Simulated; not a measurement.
Program: an electronic-structure code.

input.yaml

```yaml
crystal:
  periodic: [false, false, false]
  atoms:
    - { symbol: C, position_ang: [-0.847554, 1.531705, -0.353423] }
    - { symbol: "N", position_ang: [-0.61461, 0.351161, 0.054287] }
    - { symbol: C, position_ang: [0.628063, -0.255634, -0.089585] }
    - { symbol: O, position_ang: [0.472254, -1.670563, 0.5227] }
    - { symbol: H, position_ang: [-0.105204, 2.178269, -0.848601] }
    - { symbol: H, position_ang: [-1.854309, 1.935804, -0.199475] }
    - { symbol: H, position_ang: [1.452891, 0.152458, 0.512709] }
    - { symbol: H, position_ang: [0.950574, -0.495758, -1.113334] }
    - { symbol: H, position_ang: [-0.254531, -2.141882, 0.061349] }
    - { symbol: H, position_ang: [0.172425, -1.585559, 1.453393] }
total_charge: 1
basis:
  gaussian: { orbitals: cc-pVDZ }
hamiltonian:
  xc: pbe0
neb:
  order_check: false
  images: 9
  f_tol: 0.03
  max_iterations: 8
  spring: 50.0
  final_atoms:
    - { symbol: C, position_ang: [-1.10971059, 1.36632141, -0.93308319] }
    - { symbol: "N", position_ang: [-0.43290452, 0.93147049, 0.13729916] }
    - { symbol: C, position_ang: [0.67559539, 0.0681297, 0.15596781] }
    - { symbol: O, position_ang: [0.22978389, -1.42307172, 0.34207194] }
    - { symbol: H, position_ang: [-0.61896099, 0.88657948, -1.82035174] }
    - { symbol: H, position_ang: [-0.72427158, 1.29942133, 1.04686711] }
    - { symbol: H, position_ang: [1.35799813, 0.19231285, 1.00644815] }
    - { symbol: H, position_ang: [1.19145564, 0.01323305, -0.80864513] }
    - { symbol: H, position_ang: [-0.40710327, -1.71418541, -0.34449845] }
    - { symbol: H, position_ang: [-0.16188311, -1.62021017, 1.21794435] }
  initial_path:
    images:
      - { positions_ang: [[-0.847554, 1.531705, -0.353423], [-0.61461, 0.351161, 0.054287], [0.628063, -0.255634, -0.089585], [0.472254, -1.670563, 0.5227], [-0.105204, 2.178269, -0.848601], [-1.854309, 1.935804, -0.199475], [1.452891, 0.152458, 0.512709], [0.950574, -0.495758, -1.113334], [-0.254531, -2.141882, 0.061349], [0.172425, -1.585559, 1.453393]] }
      - { positions_ang: [[-0.82470283, 1.55883506, -0.37195422], [-0.6025006, 0.38068314, 0.03875816], [0.63001401, -0.25135139, -0.09168149], [0.44272084, -1.64941148, 0.52323211], [-0.0792885, 2.19761717, -0.86573678], [-1.83260091, 1.75776334, -0.13378021], [1.4565057, 0.15475609, 0.50827181], [0.95610604, -0.49147453, -1.11341818], [-0.28775237, -2.10777073, 0.05394289], [0.14149764, -1.54964566, 1.45238591]] }
      - { positions_ang: [[-0.80185167, 1.58596512, -0.39048544], [-0.5903912, 0.41020528, 0.02322932], [0.63196501, -0.24706879, -0.09377797], [0.41318767, -1.62825996, 0.52376421], [-0.053373, 2.21696534, -0.88287255], [-1.81089282, 1.57972268, -0.06808541], [1.4601204, 0.15705417, 0.50383462], [0.96163808, -0.48719106, -1.11350237], [-0.32097374, -2.07365947, 0.04653678], [0.11057027, -1.51373232, 1.45137881]] }
      - { positions_ang: [[-0.7790005, 1.61309517, -0.40901666], [-0.5782818, 0.43972742, 0.00770048], [0.63391602, -0.24278618, -0.09587446], [0.38365451, -1.60710844, 0.52429632], [-0.02745751, 2.23631352, -0.90000833], [-1.78918473, 1.40168202, -0.00239062], [1.46373509, 0.15935226, 0.49939743], [0.96717012, -0.48290759, -1.11358655], [-0.35419511, -2.0395482, 0.03913067], [0.07964291, -1.47781898, 1.45037172]] }
      - { positions_ang: [[-0.75614933, 1.64022523, -0.42754788], [-0.5661724, 0.46924956, -0.00782836], [0.63586702, -0.23850358, -0.09797095], [0.35412134, -1.58595691, 0.52482842], [-0.00154201, 2.25566169, -0.9171441], [-1.76747665, 1.22364137, 0.06330417], [1.46734979, 0.16165034, 0.49496024], [0.97270216, -0.47862412, -1.11367073], [-0.38741647, -2.00543694, 0.03172456], [0.04871555, -1.44190564, 1.44936463]] }
      - { positions_ang: [[-0.73329816, 1.66735529, -0.44607911], [-0.554063, 0.4987717, -0.02335719], [0.63781803, -0.23422097, -0.10006743], [0.32458818, -1.56480539, 0.52536053], [0.02437349, 2.27500986, -0.93427988], [-1.74576856, 1.04560071, 0.12899897], [1.47096449, 0.16394843, 0.49052305], [0.97823419, -0.47434065, -1.11375491], [-0.42063784, -1.97132567, 0.02431845], [0.01778818, -1.4059923, 1.44835753]] }
      - { positions_ang: [[-0.80858065, 1.60714851, -0.54347992], [-0.52983131, 0.58531146, 0.00877408], [0.6453735, -0.17375084, -0.04886038], [0.30562732, -1.53645866, 0.48870281], [-0.1042934, 1.99732378, -1.11149425], [-1.54146916, 1.09636483, 0.31257259], [1.44837122, 0.16962131, 0.59370807], [1.02087848, -0.37682591, -1.05273296], [-0.41793093, -1.91989762, -0.04944493], [-0.01814608, -1.44883587, 1.4022749]] }
      - { positions_ang: [[-0.88386313, 1.54694174, -0.64088074], [-0.50559961, 0.67185122, 0.04090535], [0.65292897, -0.1132807, 0.00234666], [0.28666646, -1.50811192, 0.45204509], [-0.2329603, 1.71963771, -1.28870862], [-1.33716977, 1.14712896, 0.49614622], [1.42577794, 0.1752942, 0.69689309], [1.06352277, -0.27931117, -0.991711], [-0.41522401, -1.86846957, -0.12320831], [-0.05408034, -1.49167945, 1.35619226]] }
      - { positions_ang: [[-0.95914562, 1.48673496, -0.73828156], [-0.48136791, 0.75839097, 0.07303662], [0.66048445, -0.05281057, 0.05355371], [0.26770561, -1.47976519, 0.41538737], [-0.3616272, 1.44195163, -1.46592299], [-1.13287037, 1.19789308, 0.67971985], [1.40318467, 0.18096708, 0.80007811], [1.10616706, -0.18179643, -0.93068904], [-0.4125171, -1.81704151, -0.19697169], [-0.0900146, -1.53452302, 1.31010962]] }
      - { positions_ang: [[-1.0344281, 1.42652819, -0.83568237], [-0.45713621, 0.84493073, 0.10516789], [0.66803992, 0.00765956, 0.10476076], [0.24874475, -1.45141845, 0.37872965], [-0.49029409, 1.16426555, -1.64313737], [-0.92857097, 1.24865721, 0.86329348], [1.3805914, 0.18663997, 0.90326313], [1.14881135, -0.08428169, -0.86966708], [-0.40981018, -1.76561346, -0.27073507], [-0.12594885, -1.5773666, 1.26402698]] }
      - { positions_ang: [[-1.10971059, 1.36632141, -0.93308319], [-0.43290452, 0.93147049, 0.13729916], [0.67559539, 0.0681297, 0.15596781], [0.22978389, -1.42307172, 0.34207194], [-0.61896099, 0.88657948, -1.82035174], [-0.72427158, 1.29942133, 1.04686711], [1.35799813, 0.19231285, 1.00644815], [1.19145564, 0.01323305, -0.80864513], [-0.40710327, -1.71418541, -0.34449845], [-0.16188311, -1.62021017, 1.21794435]] }
  n_images: 5
```

Launched with:

```bash
$ dft run input.yaml --threads 2 --pin off --max-ram 3072MiB --backend cpu --events-out ev --progress --plain --runs-dir out
```

Question: Does this input run?

Answer: The input was rejected before any iteration.

```
Error: YAML parse error: error: line 49 column 3: unknown field `n_images`, expected one of images, spring, climbing, order_check, relax_end_points, f_tol, exx_force_gate, max_iterations, max_displacement, density_extrapolation, optimiser, initial_path, freeze_fraction, magnetization_jump, magnetization_bend, levels_near_fermi, parallel_images, constraints, final_atoms
  --> <input>:49:3
   |
47 |       - { positions_ang: [[-1.0344281, 1.42652819, -0.83568237], [-…
48 |       - { positions_ang: [[-1.10971059, 1.36632141, -0.93308319], […
49 |   n_images: 5
   |   ^ unknown field `n_images`, expected one of images, spring, climbing, order_check, relax_end_points, f_tol, exx_force_gate, max_iterations, max_displacement, density_extrapolation, optimiser, initial_path, freeze_fraction, magnetization_jump, magnetization_bend, levels_near_fermi, parallel_images, constraints, final_atoms
```

The PBE0/cc-pVDZ path search behind this (10 atoms in its input) lasted 0.03 s of wall time on 2 threads of Intel Xeon Platinum 8259CL (Skylake/Cascade Lake). The host was shared with other jobs. The program was a development build.
